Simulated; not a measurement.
Species: PH2 (charge 0, doublet). SMILES: [PH2]
Coordinates optimised at B3LYP-D3(BJ)/def2-TZVP:
```xyz
3

P      0.0052    -0.0015     0.1165
H     -0.0501     1.0329    -0.8596
H     -0.0274    -1.0099    -0.8876
```
Charge 0, spin multiplicity 2.

Wanted: atomisation energy, in kcal/mol. Set-up: frozen cores in correlated levels; LANL2DZ with its own core potentials from Na on; spin-orbit terms left out; no dispersion term unless named; UHF or UKS for open shells; non-relativistic; atomisation electronic, to ground-state atoms. CBS marks a two-point X^-3 extrapolation of the correlation energy; Hartree-Fock from the larger set (for Q and 5 zeta extrapolated as (X+1)exp(-9√X)). Ab initio and DFT rows: single points at B3LYP-D3(BJ) geometries.

```
species      coefficient  E at B3LYP/LANL2DZ, Eh  E at wB97X-V/def2-TZVPD, Eh
-----------  -----------  -------------------------------  ------------------------------------
[PH2] (PH2)           -1                         -7.64270                            -342.45566
H atom                +2                         -0.49891                              -0.50049
P atom                +1                         -6.42196                            -341.20111
```

Coupled cluster is a level with limits of its own, used here on species with T1 under 0.025 (0.045 for open shells) and stable references: CCSD(T)/CBS(cc-pV(Q+d)Z,cc-pV(5+d)Z). Value to compare with, CCSD(T)/CBS(cc-pV(Q+d)Z,cc-pV(5+d)Z): 154.1 kcal/mol. 1 Eh = 627.5095 kcal/mol.

### Question
Compute it at each level from the table, and compare with CCSD(T)/CBS(cc-pV(Q+d)Z,cc-pV(5+d)Z).

### Answer

- B3LYP/LANL2DZ: the sum of coefficient times E is 0.22292 Eh, or 139.88 kcal/mol. Result: 139.9 kcal/mol. Its difference against CCSD(T)/CBS(cc-pV(Q+d)Z,cc-pV(5+d)Z) is -14.2 kcal/mol.
- wB97X-V/def2-TZVPD: the sum of coefficient times E is 0.25357 Eh, or 159.12 kcal/mol. Result: 159.1 kcal/mol. Its difference against CCSD(T)/CBS(cc-pV(Q+d)Z,cc-pV(5+d)Z) is 5.0 kcal/mol.
